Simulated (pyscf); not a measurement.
H₂O + HO–TiH(F)–F → HO–Ti(OH)(F)–F + H₂, a four-centre exchange (singlet surface; H–O, H–Ti broken, O–Ti, H–H formed). Optimised with ωB97X-D3(BJ)/def2-SVP in PySCF. Energies in eV from the separated reactants.

Small-basis levels: PySCF, no dispersion term, spherical d functions. 

Q: Quick HF/STO-3G single points give ΔE‡ = 0.30 eV and ΔE = -2.05 eV. What does ωB97M-D3(BJ)/def2-TZVP give, and how far is the quick result from it?

A: ωB97M-D3(BJ)/def2-TZVP gives ΔE‡ = 0.20 eV and ΔE = -1.33 eV. HF/STO-3G lies 0.10 eV over it in the barrier and 0.72 eV under it in the reaction energy, so on this step it does not hold to within 0.13 eV. ωB97M-D3(BJ)/def2-TZVP has limits of its own. On the reactant side the descent ends in an adduct with a O–Ti contact, 0.57 eV under the separated species and 0.67 eV under the saddle at ωB97X-D3(BJ)/def2-TZVP. What is counted as formed (O–Ti) is already present as a longer contact in the reactant adduct; forming that adduct is a step of its own. At the saddle there is also a short H–Ti contact that neither side keeps. At ωB97X-D3(BJ)/def2-TZVP the barrier from the zero used here is 0.10 eV. This is the saddle that the search found; another between the same sides may lie lower.
